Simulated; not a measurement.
Stretching the O2–H6 bond in CH4O (SMILES CO) (multiplicity 1 held, fragments rigid). Energies count from the point at 0.962 Å.
Geometry at that point (charge 0, multiplicity 1):
```xyz
6

C     -0.630     0.155     0.150
O      0.679    -0.248    -0.229
H     -0.799     0.050     1.228
H     -1.325    -0.502    -0.371
H     -0.846     1.188    -0.143
H      1.317     0.317     0.217
```

R- and RO- levels are restricted; in cc, def2 and unpolarised 6-31G sets they are followed outwards from rest. Active spaces are followed from a long bond inwards. Curves can end on different states.

Frozen-core correlation.

Run with an electronic-structure code (Gaussian basis) for Hartree–Fock, density functionals and correlated methods. Each number belongs to the level named beside it.

R-PBE/cc-pVTZ gives 6.002 eV for the energy at R = 3.079 Å.

Question: Predict the shift from PBE, with its sign, for: R-r2SCAN/cc-pVTZ, R-wB97X-V/cc-pVTZ, R-MP2/cc-pVTZ, R-CCSD(T)/cc-pVTZ, SC-NEVPT2 on CASSCF(4,3)/cc-pVTZ, FIC-MRCISD+Q on CASSCF(4,3)/cc-pVTZ.

Answer: R-r2SCAN/cc-pVTZ 0.479; R-wB97X-V/cc-pVTZ 1.752; R-MP2/cc-pVTZ -0.184; R-CCSD(T)/cc-pVTZ -1.588; SC-NEVPT2 on CASSCF(4,3)/cc-pVTZ -1.097; FIC-MRCISD+Q on CASSCF(4,3)/cc-pVTZ -1.230 eV. 2 of 6 lie above PBE; the widest gap is to R-wB97X-V/cc-pVTZ. This far out on a bond-breaking curve restricted coupled cluster ends too high or turns over, so the R-CCSD(T) value, here below both multireference levels, reflects a failure of the method and is not the bond's true energy.

Doubts at one or more of the structures used: a restricted determinant that unrestricted orbitals would lower (R-PBE/cc-pVTZ, R-r2SCAN/cc-pVTZ, R-wB97X-V/cc-pVTZ, R-MP2/cc-pVTZ, R-CCSD(T)/cc-pVTZ); other coupled-cluster roots lie near (R-CCSD(T)/cc-pVTZ); active orbitals that take no part (SC-NEVPT2 on CASSCF(4,3)/cc-pVTZ, FIC-MRCISD+Q on CASSCF(4,3)/cc-pVTZ).

The program is a first-principles code.
